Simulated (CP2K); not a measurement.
# CH4BO (SMILES [BH]OC): UBLYP-D3(BJ)/DZVP-MOLOPT-SR-GTH (core potential)

Aim: the energy change on altering one bond length of CH4BO at UBLYP-D3(BJ)/DZVP-MOLOPT-SR-GTH (core potential), from 2 runs. 

The calculation is run with CP2K 2026.2.

1 further run of the same task is left out (set aside as unsound or not needed).

### 1 The structure to begin with

CH4BO has 7 atoms, charge 0, and is taken as a doublet. SMILES: `[BH]OC`. The shape is that of a PBE0-D4/def2-TZVP optimisation. This is one conformer, not always the lowest.

Bond lengths: B1–O2 1.320 Å, O2–C3 1.426 Å, B1–H4 1.207 Å, C3–H5 1.093 Å, C3–H6 1.090 Å, C3–H7 1.090 Å. Angles: B1–O2–C3 124.1°, O2–B1–H4 124.7°, O2–C3–H5 110.9°, O2–C3–H6 108.4°, O2–C3–H7 108.4°, H5–C3–H6 109.9°, H5–C3–H7 109.9°, H6–C3–H7 109.2°.

### 2 A single-point energy at UBLYP-D3(BJ)/DZVP-MOLOPT-SR-GTH (core potential)

job.inp reads:

```
&FORCE_EVAL
  METHOD QS
  &DFT
    BASIS_SET_FILE_NAME BASIS_MOLOPT
    POTENTIAL_FILE_NAME GTH_POTENTIALS
    CHARGE 0
    MULTIPLICITY 2
    LSD T
    &QS
      METHOD GPW
      EPS_DEFAULT 1.0E-10
    &END QS
    &MGRID
      CUTOFF 400
      REL_CUTOFF 50
      NGRIDS 4
    &END MGRID
    &POISSON
      PERIODIC NONE
      POISSON_SOLVER MULTIPOLE
    &END POISSON
    &SCF
      SCF_GUESS ATOMIC
      EPS_SCF 1.0E-06
      MAX_SCF 50
      &OT ON
        MINIMIZER CG
        PRECONDITIONER FULL_SINGLE_INVERSE
      &END OT
      &OUTER_SCF
        EPS_SCF 1.0E-06
        MAX_SCF 5
      &END OUTER_SCF
    &END SCF
    &XC
      &XC_FUNCTIONAL BLYP
      &END XC_FUNCTIONAL
      &VDW_POTENTIAL
        POTENTIAL_TYPE PAIR_POTENTIAL
        &PAIR_POTENTIAL
          TYPE DFTD3(BJ)
          PARAMETER_FILE_NAME dftd3.dat
          REFERENCE_FUNCTIONAL BLYP
          R_CUTOFF 15
        &END PAIR_POTENTIAL
      &END VDW_POTENTIAL
    &END XC
    &PRINT
      &MOMENTS
        PERIODIC F
        REFERENCE COM
        MAX_MOMENT 1
      &END MOMENTS
      &MO_CUBES
        NLUMO 5
        NHOMO -1
        WRITE_CUBE F
      &END MO_CUBES
      &HIRSHFELD OFF
      &END HIRSHFELD
    &END PRINT
  &END DFT
  &SUBSYS
    &CELL
      ABC [angstrom] 10.3 9.1 9.3
      PERIODIC NONE
    &END CELL
    &COORD
      B     -1.319600    -1.025700    -0.172900
      O     -0.272400    -0.707100     0.564500
      C      0.642200     0.338600     0.243900
      H     -1.628500    -0.474200    -1.201600
      H      0.357800     0.834000    -0.687600
      H      0.643000     1.059300     1.062300
      H      1.638900    -0.092800     0.145600
    &END COORD
    &TOPOLOGY
      &CENTER_COORDINATES
      &END CENTER_COORDINATES
    &END TOPOLOGY
    &KIND B
      BASIS_SET DZVP-MOLOPT-SR-GTH-q3
      POTENTIAL GTH-BLYP-q3
    &END KIND
    &KIND O
      BASIS_SET DZVP-MOLOPT-SR-GTH-q6
      POTENTIAL GTH-BLYP-q6
    &END KIND
    &KIND C
      BASIS_SET DZVP-MOLOPT-SR-GTH-q4
      POTENTIAL GTH-BLYP-q4
    &END KIND
    &KIND H
      BASIS_SET DZVP-MOLOPT-SR-GTH-q1
      POTENTIAL GTH-BLYP-q1
    &END KIND
  &END SUBSYS
&END FORCE_EVAL

&GLOBAL
  PROJECT job
  RUN_TYPE ENERGY
  PRINT_LEVEL MEDIUM
&END GLOBAL
```

Launch:

```bash
$ OMP_NUM_THREADS=1 cp2k.psmp -i job.inp -o job.out
```

Output:

```text
CP2K| version string:                                       CP2K version 2026.2
[...]
 GLOBAL| Method name                                                        CP2K
[...]
 GLOBAL| Run type                                                         ENERGY
[...]
 DFT| Spin unrestricted (spin-polarized) Kohn-Sham calculation               UKS
 DFT| Multiplicity                                                             2
[...]
 DFT| Charge                                                                   0
[...]
 FUNCTIONAL| BECKE88:
 FUNCTIONAL| LYP:
[...]
 QS| Method:                                                                 GPW
[...]
 QS| Density cutoff [a.u.]:                                                200.0
[...]
 QS| Relative density cutoff [a.u.]:                                        25.0
[...]
                             - Atoms:                                          7
[...]
                             - Spherical basis functions:                     59
[...]
 Number of electrons:                                                          9
[...]
     1 OT CG       0.80E-01    1.6     0.08946689       -25.0564042557 -2.51E+01
[...]
    32 OT CG       0.23E+00    1.7     0.00000081       -26.8068474675 -1.48E-10
  *** SCF run converged in    32 steps ***
[...]
  Overlap energy of the core charge distribution:               0.00000482462326
  Self energy of the core charge distribution:                -66.69940038426319
  Core Hamiltonian energy:                                     20.22984521196659
  Hartree energy:                                              27.34836061181489
  Exchange-correlation energy:                                 -7.67876665100465
  Dispersion energy:                                           -0.00689108065601
  Total energy:                                               -26.80684746751909
[...]
                     Mulliken Population Analysis
 #  Atom  Element  Kind  Atomic population (alpha,beta) Net charge  Spin moment
       1     B        1         2.016185     1.110390    -0.126575     0.905795
       2     O        2         3.015424     3.040089    -0.055512    -0.024665
       3     C        3         2.074777     2.023119    -0.097896     0.051657
       4     H        4         0.505226     0.436950     0.057824     0.068276
       5     H        4         0.464916     0.465137     0.069947    -0.000220
       6     H        4         0.461733     0.462152     0.076115    -0.000420
       7     H        4         0.461739     0.462163     0.076097    -0.000424
 # Total charge and spin        9.000000     8.000000    -0.000000     1.000000
[...]
  Dipole moment [Debye]
    X=  0.1441072E+01 Y=  0.1622928E+01 Z= -0.4689225E+00  Total=      2.2204666
[...]
 HOMO - LUMO gap [eV] :    6.471370
 ENERGY| Total FORCE_EVAL ( QS ) energy [hartree]            -26.806847467519095
[...]
```

It took 87 s on 1 thread of Arm Neoverse V1, shared host; peak memory 0.99 GiB.

### 3 The distorted shape

molecule.inp reads:

```
&GLOBAL
 PROJECT molecule
 RUN_TYPE ENERGY
 PRINT_LEVEL MEDIUM
&END GLOBAL

&FORCE_EVAL
 METHOD QS
 &DFT
  BASIS_SET_FILE_NAME BASIS_MOLOPT
  POTENTIAL_FILE_NAME GTH_POTENTIALS
  MULTIPLICITY 2
  UKS T
  ! Quickstep
  &QS
   METHOD GPW
   EPS_DEFAULT 1.0E-10
  &END QS
  &MGRID
   CUTOFF 400
   REL_CUTOFF 50
   NGRIDS 4
  &END MGRID
  &POISSON
   PERIODIC NONE
   POISSON_SOLVER MULTIPOLE
  &END POISSON
  ! SCF settings
  &SCF
   SCF_GUESS ATOMIC
   EPS_SCF 1.0E-06
   MAX_SCF 40
   &OT
    MINIMIZER DIIS
    PRECONDITIONER FULL_SINGLE_INVERSE
   &END OT
   &OUTER_SCF
    EPS_SCF 1.0E-06
    MAX_SCF 10
   &END OUTER_SCF
  &END SCF
  ! exchange and correlation
  &XC
   &XC_FUNCTIONAL BLYP
   &END XC_FUNCTIONAL
   &VDW_POTENTIAL
    POTENTIAL_TYPE PAIR_POTENTIAL
    &PAIR_POTENTIAL
     TYPE DFTD3(BJ)
     PARAMETER_FILE_NAME dftd3.dat
     REFERENCE_FUNCTIONAL BLYP
     R_CUTOFF 15
    &END PAIR_POTENTIAL
   &END VDW_POTENTIAL
  &END XC
  ! extra output
  &PRINT
   &MOMENTS
    PERIODIC F
    REFERENCE COM
    MAX_MOMENT 1
   &END MOMENTS
   &MO_CUBES
    NLUMO 3
    NHOMO -1
    WRITE_CUBE F
   &END MO_CUBES
   &HIRSHFELD OFF
   &END HIRSHFELD
  &END PRINT
 &END DFT
 &SUBSYS
  &CELL
   ABC 10.4 9.1 9.3
   PERIODIC NONE
  &END CELL
  &COORD
   B      3.800434     3.507500     4.546750
   O      4.847634     3.826100     5.284150
   C      5.762234     4.871800     4.963550
   H      3.491534     4.059000     3.518050
   H      5.477834     5.367200     4.032050
   H      5.763034     5.592500     5.781950
   H      6.908466     4.375678     4.850502
  &END COORD
  &KIND B
   BASIS_SET DZVP-MOLOPT-SR-GTH-q3
   POTENTIAL GTH-BLYP-q3
  &END KIND
  &KIND O
   BASIS_SET DZVP-MOLOPT-SR-GTH-q6
   POTENTIAL GTH-BLYP-q6
  &END KIND
  &KIND C
   BASIS_SET DZVP-MOLOPT-SR-GTH-q4
   POTENTIAL GTH-BLYP-q4
  &END KIND
  &KIND H
   BASIS_SET DZVP-MOLOPT-SR-GTH-q1
   POTENTIAL GTH-BLYP-q1
  &END KIND
 &END SUBSYS
&END FORCE_EVAL
```

Launch:

```bash
$ OMP_NUM_THREADS=1 cp2k.psmp -i molecule.inp -o molecule.out
```

Output:

```text
CP2K| version string:                                       CP2K version 2026.2
[...]
 GLOBAL| Method name                                                        CP2K
[...]
 GLOBAL| Run type                                                         ENERGY
[...]
 DFT| Spin unrestricted (spin-polarized) Kohn-Sham calculation               UKS
 DFT| Multiplicity                                                             2
[...]
 DFT| Charge                                                                   0
[...]
 FUNCTIONAL| BECKE88:
 FUNCTIONAL| LYP:
[...]
 QS| Method:                                                                 GPW
[...]
 QS| Density cutoff [a.u.]:                                                200.0
[...]
 QS| Relative density cutoff [a.u.]:                                        25.0
[...]
                             - Atoms:                                          7
[...]
                             - Spherical basis functions:                     59
[...]
 Number of electrons:                                                          9
[...]
     1 OT DIIS     0.80E-01    1.6     0.08839200       -24.9852487362 -2.50E+01
[...]
     6 OT DIIS     0.80E-01    1.7     0.00000069       -26.7954813161 -6.12E-10
  *** SCF run converged in     6 steps ***
[...]
  Overlap energy of the core charge distribution:               0.00000452616066
  Self energy of the core charge distribution:                -66.69940038426319
  Core Hamiltonian energy:                                     20.09519428003689
  Hartree energy:                                              27.44820008480960
  Exchange-correlation energy:                                 -7.63262356078242
  Dispersion energy:                                           -0.00685626204123
  Total energy:                                               -26.79548131607970
[...]
                     Mulliken Population Analysis
 #  Atom  Element  Kind  Atomic population (alpha,beta) Net charge  Spin moment
       1     B        1         2.016494     1.110911    -0.127405     0.905583
       2     O        2         3.020672     3.044968    -0.065640    -0.024296
       3     C        3         2.092637     2.040622    -0.133259     0.052015
       4     H        4         0.505032     0.436922     0.058046     0.068111
       5     H        4         0.465636     0.465752     0.068612    -0.000116
       6     H        4         0.462354     0.462600     0.075046    -0.000246
       7     H        4         0.437175     0.438226     0.124599    -0.001051
 # Total charge and spin        9.000000     8.000000     0.000000     1.000000
[...]
  Dipole moment [Debye]
    X=  0.1398484E+01 Y=  0.1588948E+01 Z= -0.4693684E+00  Total=      2.1681373
[...]
 HOMO - LUMO gap [eV] :    6.294953
 ENERGY| Total FORCE_EVAL ( QS ) energy [hartree]            -26.795481316079702
[...]
```

It took 82 s on 1 thread of Arm Neoverse V1, shared host; peak memory 0.99 GiB.

### 4 Results

Level: UBLYP-D3(BJ)/DZVP-MOLOPT-SR-GTH (core potential).

```
                                                         quantity          value
                                        first shape: total energy   -26.80685 Eh
                                       first shape: dipole moment         2.22 D
                  first shape: HOMO energy (highest over α and β)       -3.97 eV
                   first shape: LUMO energy (lowest over α and β)       -1.39 eV
                                   first shape: dispersion energy  -18.09 kJ/mol
                                                first shape: ⟨S²⟩          0.752
                                    distorted shape: total energy   -26.79548 Eh
                                   distorted shape: dipole moment         2.17 D
              distorted shape: HOMO energy (highest over α and β)       -3.99 eV
               distorted shape: LUMO energy (lowest over α and β)       -1.41 eV
                               distorted shape: dispersion energy  -18.00 kJ/mol
                                            distorted shape: ⟨S²⟩          0.752
energy change with the C3–H7 bond stretched from 1.090 to 1.254 Å       0.309 eV
```

What this shows: With the C3–H7 bond stretched from 1.090 to 1.254 Å the energy rises by 0.31 eV (29.8 kJ/mol). The first shape isn't relaxed at this level, so the change isn't measured from a minimum.
